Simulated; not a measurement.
`NC=C=O` + H₂O → `O=C=CO` + NH₃ at 600 K and 1 bar (formal hydrolysis of a C–N bond).

Isolated molecules relaxed with PBE0-D4/def2-TZVP; ΔE leaves out vibrations. CCSD(T)/CBS is the MP2 limit (def2-TZVPP, def2-QZVPP) plus CCSD(T) − MP2 in def2-TZVPP, frozen cores. This one scheme is used for every species. One conformer a species, not always the lowest.

```csv
species,CCSD(T)/CBS energy (Eh),H − E (kJ/mol),S (J/(mol·K))
`NC=C=O`,-207.72389,172.3,341.8
H₂O,-76.37941,76.8,212.8
`O=C=CO`,-227.58142,136.2,331.0
NH₃,-56.50880,112.4,219.5
```

H − E and S are ideal-gas, rigid-rotor, harmonic terms from PBE0-D4/def2-TZVP, for one conformer and one mirror image of each species. 1 Eh = 2625.50 kJ/mol, R = 8.31446 J/(mol·K).

Q: By hand: ΔE, ΔH, ΔS and ΔG.

A: ΔE = (-227.58142) + (-56.50880) − (-207.72389) − (-76.37941) = 0.01308 Eh = 34.3 kJ/mol. Δ(H − E) = 136.2 + 112.4 − 172.3 − 76.8 = -0.5, so ΔH = 33.8 kJ/mol. ΔS = 331.0 + 219.5 − 341.8 − 212.8 = -4.1 J/(mol·K). ΔG = 33.8 − 600 × (-4.1)/1000 = 36.3 kJ/mol.

Q: By hand: the equilibrium constant, and the temperature at which ΔG would vanish if ΔH and ΔS stayed fixed.

A: log₁₀ K = −ΔG/(RT ln 10) = -3.2. ΔH and −TΔS have one sign here, so there is no such temperature. One of them is within its doubt of zero, so this could turn.

The number of gas molecules stays the same, so ΔS is small and ΔH decides. A doubt of 5 kJ/mol in ΔE shifts log₁₀ K by 0.4 here. Other conformers and mirror images would add mixing entropy, several J/(mol·K) or more a flexible species. These are equilibria of isolated gas molecules and say nothing of rates. Largest T1 diagnostic: 0.016 (customary marks: 0.02 for closed shells, 0.045 for open ones).

Wall times of runs on species here (3 to 7 atoms): PBE0-D4/def2-TZVPP single point (4 runs), 0.2 to 1.5 s each; CCSD(T)/def2-QZVPP single point (2 runs), 1.4 to 10 s each; PBE0-D4/def2-TZVP relaxation (4 runs), 0.8 to 16 s each; MP2/def2-QZVPP single point (2 runs), 8.5 s each; CCSD(T)/def2-TZVPP single point (4 runs), 0.3 to 25 s each; PBE0-D4/def2-TZVP vibrational analysis (4 runs), 0.8 to 47 s each. They ran on 2 threads of various AMD EPYC and Arm Neoverse processors (where recorded). Some hosts were shared, and the program was a development build.
